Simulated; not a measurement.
A set of related cells and their volume per atom.

Cell A: Cr (bcc, Im-3m), 2 atoms in the cell; spin state with PBE: moments up on 1 and down on 1 atoms, net moment 0.0 μB a cell, k-point mesh 20×20×20 on the run's own vectors.
```
CELL_PARAMETERS angstrom
      2.86391     0.00000     0.00000
      0.00000     2.86391     0.00000
      0.00000     0.00000     2.86391
ATOMIC_POSITIONS crystal
  Cr 0.00000 0.00000 0.00000
  Cr 0.50000 0.50000 0.50000
```
Directions of the spins with PBE, in the order of the atoms (0 for none): + -.

Cell B: Cr (diamond, Fd-3m), 2 atoms in the cell; this is a structure built by hand that this text hasn't matched to a measured one; relaxed in a non-magnetic state with both functionals, k-point mesh 20×20×20 on the run's own vectors.
```
Cr
1.0
    0.00000     2.54981     2.54981
    2.54981     0.00000     2.54981
    2.54981     2.54981     0.00000
Cr
2
Cartesian
  0.00000   0.00000   0.00000
  1.27490   1.27490   1.27490
```
The atoms carried no moments in the relaxation. A later PBE run at this fixed cell found an antiferromagnetic state (about 2.0 μB up and down) that is lower in energy.

Computed with an electronic-structure code (plane waves, PAW), the program's default PAW set. Cell A is at rest at each column's level in an antiferromagnetic state, with site moments of 0.95 μB in PBE and 2.5 μB in r2SCAN. Cell B is at rest in the non-magnetic state only, so its volumes aren't those of its antiferromagnetic state. The structures are the rest points that the relaxations reached, not proven lowest. The meshes named are those of the closing points.

Values (Å³):

| cell | PBE | r2SCAN (own geometry) |
|---|---|---|
| A | 11.74 | 12.97 |
| B | 16.58 | 16.06 |

With PBE the value of B exceeds that of A by 4.84 Å³. With r2SCAN (own geometry) the value of B exceeds that of A by 3.09 Å³.

The program is a code for electronic structure.
